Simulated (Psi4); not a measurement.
# H2O (water): OMP2/aug-cc-pVTZ (density fitting for correlation)

What is the vertical electron affinity of H2O (water) at OMP2/aug-cc-pVTZ (density fitting for correlation)? 

Program for the calculation: Psi4 1.11.

1 further run of the same task is left out (set aside as unsound or not needed).

## 1. Starting point

H2O: 3 atoms, total charge 0, spin state singlet. As SMILES, `O`. The shape is that of a PBE0-D4/def2-TZVP optimisation.

Bond lengths: O1–H2 0.960 Å, O1–H3 0.960 Å. Angles: H2–O1–H3 105.1°.

## 2. A single-point energy at OMP2/aug-cc-pVTZ (density fitting for correlation)

File run.py:

```python
import numpy as np
from ase.calculators.psi4 import Psi4
from ase import Atoms

atoms = Atoms(['O', 'H', 'H'], positions=[
    [-0.302700, 0.200200, -0.140600],
    [0.466500, 0.548400, 0.315300],
    [-0.163800, -0.748600, -0.174700],
])
calc = Psi4(atoms=atoms, method='omp2', basis='aug-cc-pVTZ', memory='1600MB', num_threads=1, charge=0, multiplicity=1, label='h2o')
calc.psi4.set_options({'puream': True, 'e_convergence': 1e-09, 'd_convergence': 1e-08, 'scf_type': 'pk', 'num_frozen_docc': 1})
atoms.calc = calc

print(f'energy: {atoms.get_potential_energy():.6f} eV')
```

The run is started by

```
$ python run.py
```

h2o.dat:

```text
[...]
  Running in c1 symmetry.
[...]
  Nuclear repulsion =    9.171300754468179
[...]
  Multiplicity = 1
[...]
  Nalpha       = 5
  Nbeta        = 5
[...]
    Number of basis functions: 92
[...]
   @RHF iter   1:   -75.97619881345122   -5.01333e-01   5.09196e-03 DIIS/ADIIS
[...]
   @RHF iter  10:   -76.06047549396477   -4.05009e-12   3.03671e-09 DIIS
[...]
    Orbital Energies [Eh]
    ---------------------
    Doubly Occupied:
       1A    -20.567363     2A     -1.352030     3A     -0.717618
       4A     -0.583457     5A     -0.510014
[...]
  @RHF Final Energy:   -76.06047549396477
   => Energetics <=
    Nuclear Repulsion Energy =              9.1713007544681791
    One-Electron Energy =                -123.0025881517281192
    Two-Electron Energy =                  37.7708119032951615
    Total Energy =                        -76.0604754939647876
[...]
 Multipole Moments:
 ------------------------------------------------------------------------------------
     Multipole            Electronic (a.u.)      Nuclear  (a.u.)        Total (a.u.)
 ------------------------------------------------------------------------------------
 L = 1.  Multiply by 2.5417464519 to convert [e a0] to [Debye]
 Dipole X            :         -0.1512924            0.7557969            0.6045046
 Dipole Y            :          0.1000539           -0.4998697           -0.3998157
 Dipole Z            :         -0.0702742            0.3510573            0.2807832
 Magnitude           :                                                    0.7772500
[...]
	Warning: cc_lambda option is changed to TRUE
	For this residual convergence, default PCG convergence is:     1.00e-07
[...]
	DF-MP2 Total Energy (a.u.)         :   -76.32891052317547
[...]
	DF-MP2 Total Energy (a.u.)         :   -76.33142812461573
[...]
	DF-OMP2 Total Energy (a.u.)        :   -76.33142812461551
[...]
```

Standard output:

```text
energy: -2077.083956 eV
```

Run time: 3.9 s. Hardware: 1 thread of Intel Xeon 6975P-C (Granite Rapids), shared host; peak memory 0.36 GiB.

## 3. The doublet anion

File h2o.xyz:

```xyz
3
H2O
O     -0.302700     0.200200    -0.140600
H      0.466500     0.548400     0.315300
H     -0.163800    -0.748600    -0.174700
```

File run.py:

```python
import psi4

psi4.set_memory(1600000000)
psi4.set_num_threads(1)
psi4.core.set_output_file('psi4.out', False)

with open('h2o.xyz') as f:
    atoms = ''.join(f.readlines()[2:])
mol = psi4.geometry('-1 2\n' + atoms + 'symmetry c1')

psi4.set_options({
    'basis': 'aug-cc-pVTZ',
    'reference': 'uhf',
    'puream': True,
    'e_convergence': 1e-09,
    'd_convergence': 1e-08,
    'scf_type': 'pk',
    'num_frozen_docc': 1,
    'maxiter': 100,
})

e = psi4.energy("omp2")
print(f'omp2 energy: {e:.10f} Eh')
```

The run is started by

```
$ python run.py
```

psi4.out:

```text
[...]
  Running in c1 symmetry.
[...]
  Nuclear repulsion =    9.171300754468179
[...]
  Multiplicity = 2
[...]
  Nalpha       = 6
  Nbeta        = 5
[...]
    Number of basis functions: 92
[...]
   @UHF iter   1:   -75.88961341523127   -4.14748e-01   5.76385e-03 DIIS/ADIIS
[...]
   @UHF iter  12:   -76.03144369810174   -5.98277e-12   6.54245e-09 DIIS
[...]
   @S^2 Observed:                7.502861871E-01
[...]
    Orbital Energies [Eh]
    ---------------------
    Alpha Occupied:
       1A    -20.399350     2A     -1.186462     3A     -0.549211
       4A     -0.418350     5A     -0.342092     6A      0.028578
    Alpha Virtual:
       7A      0.142045     8A      0.253648     9A      0.279015
      10A      0.300608    11A      0.307075    12A      0.369581
      13A      0.388240    14A      0.409373    15A      0.447878
      16A      0.455150    17A      0.510792    18A      0.585901
      19A      0.616799    20A      0.754348    21A      0.818983
      22A      0.865719    23A      0.879965    24A      0.888755
      25A      0.989810    26A      1.007959    27A      1.045104
[...]
  @UHF Final Energy:   -76.03144369810174
   => Energetics <=
    Nuclear Repulsion Energy =              9.1713007544681791
    One-Electron Energy =                -124.6472556095606308
    Two-Electron Energy =                  39.4445111569906999
    Total Energy =                        -76.0314436981017536
  UHF NO Occupations:
  HONO-2 :    4  A 1.9999523
  HONO-1 :    5  A 1.9999517
[...]
 Multipole Moments:
 ------------------------------------------------------------------------------------
     Multipole            Electronic (a.u.)      Nuclear  (a.u.)        Total (a.u.)
 ------------------------------------------------------------------------------------
 L = 1.  Multiply by 2.5417464519 to convert [e a0] to [Debye]
 Dipole X            :         -1.4939478            0.8318109           -0.6621368
 Dipole Y            :          0.9021300           -0.5024246            0.3997054
 Dipole Z            :          0.0000000            0.0000000            0.0000000
 Magnitude           :                                                    0.7734271
[...]
	Warning: cc_lambda option is changed to TRUE
	For this residual convergence, default PCG convergence is:     1.00e-07
[...]
	DF-SCS-MP2 Total Energy (a.u.)     :   -76.30126229072846
	DF-SOS-MP2 Total Energy (a.u.)     :   -76.29922838826155
[...]
	DF-SCS-OMP2 Total Energy (a.u.)    :   -76.30395740123505
	DF-SOS-OMP2 Total Energy (a.u.)    :   -76.28036802776595
	DF-SCS(N)-OMP2 Total Energy (a.u.) :   -76.15195352979943
[...]
	DF-OMP2 Total Energy (a.u.)        :   -76.30897508318718
[...]
```

On the terminal:

```text
omp2 energy: -76.3089750832 Eh
```

It took 13 s on 1 thread of Intel Xeon 6975P-C (Granite Rapids), shared host; peak memory 0.35 GiB.

## 4. Results

At OMP2/aug-cc-pVTZ (density fitting for correlation), 1 core orbital frozen:

| quantity | value |
| --- | --- |
| singlet H2O: total energy | -76.33143 Eh |
| singlet H2O: HOMO energy (Hartree–Fock orbitals) | -13.88 eV |
| singlet H2O: LUMO energy (Hartree–Fock orbitals) | 0.80 eV |
| singlet H2O: HOMO–LUMO gap (Hartree–Fock orbitals) | 14.68 eV |
| singlet H2O: correlation energy (1 core orbital frozen) | -271.0 mEh |
| doublet anion: total energy | -76.30898 Eh |
| doublet anion: HOMO energy (Hartree–Fock orbitals) (highest over α and β) | 0.78 eV |
| doublet anion: LUMO energy (Hartree–Fock orbitals) (lowest over α and β) | 3.87 eV |
| doublet anion: correlation energy (1 core orbital frozen) | -277.5 mEh |
| doublet anion: ⟨S²⟩ of the reference determinant | 0.750 |
| vertical electron affinity (to the doublet anion) | -0.611 eV |

In words: The anion lies 0.61 eV (14.1 kcal/mol) above the neutral: the electron isn't bound at this level, and such a value depends on the basis. The HOMO (doublet anion) lies at positive energy, 0.78 eV: the electron is unbound at this level or held by a compact basis; values depend on the basis.
